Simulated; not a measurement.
Compare A (`C=C(C=N)OC`) with its isomer B (`O=C1CCCN1`).

Program: an electronic-structure code. Geometries: PBE0-D4/def2-TZVP. ΔE: electronic, gas phase. CCSD(T)/CBS is the MP2 limit (def2-TZVPP, def2-QZVPP) plus CCSD(T) − MP2 in def2-TZVPP, frozen cores. Functionals use def2-TZVPP. Each species was taken in one conformer, which may not be the lowest.

A:

```xyz
13

C     0.381   -1.274   -1.279
C     0.453   -0.364   -0.311
C     1.219    0.884   -0.464
N     1.443    1.733    0.448
O    -0.131   -0.561    0.907
C    -1.430   -0.001    1.018
H    -0.163   -2.200   -1.142
H     0.888   -1.107   -2.221
H     1.629    1.064   -1.461
H     1.016    1.412    1.321
H    -1.748   -0.148    2.050
H    -2.129   -0.509    0.346
H    -1.427    1.070    0.788
```

B:

```xyz
13

O     1.0260   -0.5793    2.2942
C     0.5650   -0.2807    1.2174
C    -0.3629   -1.1133    0.3484
C    -0.8642   -0.1396   -0.7121
C     0.2420    0.9191   -0.7905
N     0.8033    0.8746    0.5384
H     0.2348   -1.9236   -0.0813
H    -1.1449   -1.5698    0.9536
H    -1.7905    0.3315   -0.3756
H    -1.0574   -0.6032   -1.6793
H    -0.1491    1.9111   -1.0271
H     0.9891    0.6611   -1.5527
H     1.5089    1.5121    0.8665
```

**Question.** Which isomer does CCSD(T)/CBS put lower? Give the gap. (Estimate.)

**Answer.** The calculation gave: B, by 201.8 kJ/mol.

**Question.** Give E(B) − E(A) in kJ/mol with B2PLYP, HF/def2-TZVPP, PBE0-D4, PBE-D4, r2SCAN-D4, CCSD(T)/def2-TZVPP, LDA (SPW92). (An estimate is asked.)

**Answer.** The program gave: B2PLYP -201.1, HF/def2-TZVPP -201.5, PBE0-D4 -228.5, PBE-D4 -213.8, r2SCAN-D4 -214.5, CCSD(T)/def2-TZVPP -199.7, LDA (SPW92) -243.2. None reverses the order clearly.

**Question.** Does the order hold for the free energy at 298.15 K (harmonic terms from PBE0-D4)? (An estimate is asked.)

**Answer.** Computed: Yes: G(B) − G(A) = -185.1 kJ/mol, for one conformer each. Modes under 60 cm⁻¹, often nearly free rotors, make the harmonic entropy too high.

Largest T1 diagnostic: 0.013.

At CCSD(T), def2-SVP lies −9.9 kJ/mol from the extrapolated value and def2-TZVPP +2.1 kJ/mol. From PBE to PBE0 (25 % exact exchange), in def2-TZVPP and without D4, E(B) − E(A) moves by −15.1 kJ/mol.

Wall-clock times of runs on species here (13 atoms): PBE-D4/def2-TZVPP single point (2 runs), 3.1 to 3.6 s each; PBE0-D4/def2-TZVPP single point (2 runs), 3.3 to 3.9 s each; CCSD(T)/def2-SVP single point (2 runs), 12 to 13 s each; PBE0-D4/def2-TZVP relaxation (2 runs), 39 to 50 s each; PBE0-D4/def2-TZVP vibrational analysis (2 runs), 3.6 to 3.8 min each; CCSD(T)/def2-TZVPP single point (2 runs), 6.1 to 6.4 min each. They ran on 4 threads of Arm Neoverse V1. The hosts were shared, and the program was a development build.
